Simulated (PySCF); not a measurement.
**CS2 (carbon disulfide): QCISD(T)/STO-3G**

Aim: the energy change on altering one bond length of CS2 (carbon disulfide) at QCISD(T)/STO-3G, from 2 runs. The job is set up through a Python script.

Program for the calculation: PySCF 2.14.0.

8 further runs of the same task are left out: 1 that didn't finish, 7 set aside as unsound or not needed.

## Step 1: Starting point

The species is CS2 (3 atoms), meant as a singlet with charge 0. SMILES: `S=C=S`. Geometry: relaxed at PBE0-D4/def2-TZVP.

Bond lengths: S1–C2 1.548 Å, C2–S3 1.548 Å. Angles: S1–C2–S3 180.0°.

## Step 2: The energy at QCISD(T)/STO-3G

Contents of calc.py:

```python
from pyscf import gto, cc

molecule = gto.M(
    atom='''
S    1.357000  -0.156000   0.729100
C    0.000000   0.000000   0.000000
S   -1.357000   0.156000  -0.729100
''',
    verbose=4,
    max_memory=1860,
    basis='sto-3g',
)

mf = molecule.RHF()
mf.conv_tol = 1e-10
mf.kernel()
if not mf.converged:
    mf = mf.newton().run(mf.mo_coeff, mf.mo_occ)

mycc = cc.QCISD(mf, frozen=11)
mycc.kernel()
e_t = mycc.qcisd_t()
e_tot = mycc.e_tot + e_t
print(f'total energy: {e_tot:.8f} hartree')
```

The run is started by

```console
$ OMP_NUM_THREADS=1 python calc.py
```

Output:

```text
PySCF version 2.14.0

[INPUT] num. atoms = 3
[INPUT] num. electrons = 38
[INPUT] charge = 0
[INPUT] spin (= nelec alpha-beta = 2S) = 0
[INPUT] symmetry False subgroup None
[INPUT] Mole.unit = angstrom
[INPUT] Symbol           X                Y                Z      unit          X                Y                Z       unit  Magmom
[INPUT]  1 S      1.357000000000  -0.156000000000   0.729100000000 AA    2.564358351035  -0.294797275432   1.377799317420 Bohr   0.0
[INPUT]  2 C      0.000000000000   0.000000000000   0.000000000000 AA    0.000000000000   0.000000000000   0.000000000000 Bohr   0.0
[INPUT]  3 S     -1.357000000000   0.156000000000  -0.729100000000 AA   -2.564358351035   0.294797275432  -1.377799317420 Bohr   0.0

nuclear repulsion = 109.366273437988
number of shells = 13
number of NR pGTOs = 69
number of NR cGTOs = 23
basis = sto-3g
ecp = {}

******** <class 'pyscf.scf.hf.RHF'> ********
method = RHF
initial guess = minao
damping factor = 0
level_shift factor = 0
DIIS = <class 'pyscf.scf.diis.CDIIS'>
diis_start_cycle = 1
diis_space = 8
diis_damp = 0
SCF conv_tol = 1e-10
SCF conv_tol_grad = None
SCF max_cycles = 50
direct_scf = True
direct_scf_tol = 1e-13
Set gradient conv threshold to 1e-05
Initial guess from minao.
init E= -823.779317682403
  HOMO = -0.260438681755654  LUMO = 0.104678402485518  gap/eV = 9.93534
cycle= 1 E= -823.625692377352  delta_E= 0.154  |g|= 0.56  |ddm|= 2.87
  HOMO = -0.231544376083222  LUMO = 0.159161896037045  gap/eV = 10.63166
cycle= 2 E= -823.656312798148  delta_E= -0.0306  |g|= 0.464  |ddm|= 1.28
  HOMO = -0.232432739649021  LUMO = 0.241269356910813  gap/eV = 12.89009
cycle= 3 E= -823.72311593981  delta_E= -0.0668  |g|= 0.0213  |ddm|= 0.609
  HOMO = -0.232988390145986  LUMO = 0.244527159671887  gap/eV = 12.99386
cycle= 4 E= -823.723306301655  delta_E= -0.00019  |g|= 0.00224  |ddm|= 0.0493
  HOMO = -0.232949249531262  LUMO = 0.243333694953788  gap/eV = 12.96032
cycle= 5 E= -823.723308044548  delta_E= -1.74e-06  |g|= 0.000628  |ddm|= 0.00352
  HOMO = -0.232993176786061  LUMO = 0.243329932100677  gap/eV = 12.96141
cycle= 6 E= -823.723308276389  delta_E= -2.32e-07  |g|= 3.61e-05  |ddm|= 0.0021
  HOMO = -0.232993697244288  LUMO = 0.243314830436906  gap/eV = 12.96102
cycle= 7 E= -823.723308277071  delta_E= -6.82e-10  |g|= 9.01e-07  |ddm|= 0.000126
  HOMO = -0.232993637833334  LUMO = 0.243315473291829  gap/eV = 12.96103
cycle= 8 E= -823.723308277069  delta_E= 1.93e-12  |g|= 8.12e-08  |ddm|= 2.17e-06
  HOMO = -0.232993632581013  LUMO = 0.243315482084148  gap/eV = 12.96103
Extra cycle  E= -823.723308277068  delta_E= 6.82e-13  |g|= 6.06e-08  |ddm|= 1.56e-07
converged SCF energy = -823.723308277068

******** <class 'pyscf.cc.qcisd.QCISD'> ********
QCISD nocc = 8, nmo = 12
frozen orbitals 11
max_cycle = 50
direct = 0
conv_tol = 1e-07
conv_tol_normt = 1e-05
diis_space = 6
diis_start_cycle = 0
diis_start_energy_diff = 1e+09
Init t2, MP2 energy = -823.893003348492  E_corr(MP2) -0.169695071423639
Init E_corr(QCISD) = -0.169695071423641
cycle = 1  E_corr(QCISD) = -0.152420545937863  dE = 0.0172745255  norm(t1,t2) = 0.0803344
cycle = 2  E_corr(QCISD) = -0.165453682478598  dE = -0.0130331365  norm(t1,t2) = 0.0316106
cycle = 3  E_corr(QCISD) = -0.163709466580107  dE = 0.0017442159  norm(t1,t2) = 0.0134547
cycle = 4  E_corr(QCISD) = -0.16529365793676  dE = -0.00158419136  norm(t1,t2) = 0.0045397
cycle = 5  E_corr(QCISD) = -0.165307993009392  dE = -1.43350726e-05  norm(t1,t2) = 0.000599191
cycle = 6  E_corr(QCISD) = -0.165302580787736  dE = 5.41222166e-06  norm(t1,t2) = 0.000172211
cycle = 7  E_corr(QCISD) = -0.165305278015498  dE = -2.69722776e-06  norm(t1,t2) = 6.21815e-05
cycle = 8  E_corr(QCISD) = -0.165306784221946  dE = -1.50620645e-06  norm(t1,t2) = 1.35886e-05
cycle = 9  E_corr(QCISD) = -0.165306587379035  dE = 1.96842911e-07  norm(t1,t2) = 3.92229e-06
cycle = 10  E_corr(QCISD) = -0.165306784461405  dE = -1.9708237e-07  norm(t1,t2) = 8.22278e-07
cycle = 11  E_corr(QCISD) = -0.165306758208221  dE = 2.6253184e-08  norm(t1,t2) = 2.24026e-07
QCISD converged
E(QCISD) = -823.8886150352765  E_corr = -0.1653067582082206
QCISD(T) correction = -0.0138707499241685
total energy: -823.90248579 hartree
```

It took 1.1 s on 1 thread of Arm Neoverse V1, shared host; peak memory 0.12 GiB.

## Step 3: The distorted shape, same level

Contents of job.py:

```python
from pyscf import gto, scf, cc

molecule = gto.M(
    atom='''
S      2.442582    -0.280798     1.312370
C      1.085582    -0.124798     0.583270
S     -1.357000     0.156000    -0.729100
''',
    verbose=3,
    charge=0,
    basis='sto-3g',
    spin=0,
    max_memory=1860,
)

calc0 = scf.RHF(molecule)
calc0.conv_tol = 1e-10
calc0.kernel()
if not calc0.converged:
    calc0 = calc0.newton().run(calc0.mo_coeff, calc0.mo_occ)

mycc = cc.QCISD(calc0, frozen=11)
mycc.kernel()
e_t = mycc.qcisd_t()
e_tot = mycc.e_tot + e_t
print('E = %.10f Eh' % e_tot)
```

The run is started by

```console
$ OMP_NUM_THREADS=1 python job.py
```

Output:

```text
converged SCF energy = -823.518387775409
E(QCISD) = -823.6757192463425  E_corr = -0.1573314709338537
QCISD(T) correction = -0.00448545535171526
E = -823.6802047017 Eh
```

Run time: 0.91 s. Hardware: 1 thread of Arm Neoverse V1, shared host; peak memory 0.1 GiB.

## Step 4: Results

Level: QCISD(T)/STO-3G, 11 core orbitals frozen.

| quantity | value |
| --- | --- |
| first shape: total energy | -823.90249 Eh |
| first shape: dipole moment (Hartree–Fock density) | 0.00 D |
| first shape: HOMO energy (Hartree–Fock orbitals) | -6.34 eV |
| first shape: LUMO energy (Hartree–Fock orbitals) | 6.62 eV |
| first shape: HOMO–LUMO gap (Hartree–Fock orbitals) | 12.96 eV |
| first shape: correlation energy (11 core orbitals frozen) | -179.2 mEh |
| first shape: (T) correction | -13.87 mEh |
| first shape: T1 diagnostic | 0.019 |
| distorted shape: total energy | -823.68020 Eh |
| distorted shape: dipole moment (Hartree–Fock density) | 1.87 D |
| distorted shape: HOMO energy (Hartree–Fock orbitals) | -5.66 eV |
| distorted shape: LUMO energy (Hartree–Fock orbitals) | 5.50 eV |
| distorted shape: HOMO–LUMO gap (Hartree–Fock orbitals) | 11.16 eV |
| distorted shape: correlation energy (11 core orbitals frozen) | -161.8 mEh |
| distorted shape: (T) correction | -4.49 mEh |
| distorted shape: T1 diagnostic | 0.027 |
| energy change with the C2–S3 bond stretched from 1.548 to 2.787 Å | 6.049 eV |

In words: With the C2–S3 bond stretched from 1.548 to 2.787 Å the energy rises by 6.05 eV (584 kJ/mol). The first shape isn't relaxed at this level, so the change isn't measured from a minimum. A restricted reference can't describe the breaking bond well at this length. The minimal basis adds a large error of its own. Mulliken charges (first shape) of the mean-field density run from -0.23 on C2 to +0.12 on S1; they depend strongly on the basis. The triples (first shape) make up 7.7 % of the correlation energy. The T1 diagnostic (distorted shape) of 0.027 is above the customary mark for such species, so a single reference may not serve. Mulliken charges (distorted shape) of the mean-field density run from -0.11 on C2 to +0.15 on S1; they depend strongly on the basis. The triples (distorted shape) make up 2.8 % of the correlation energy.
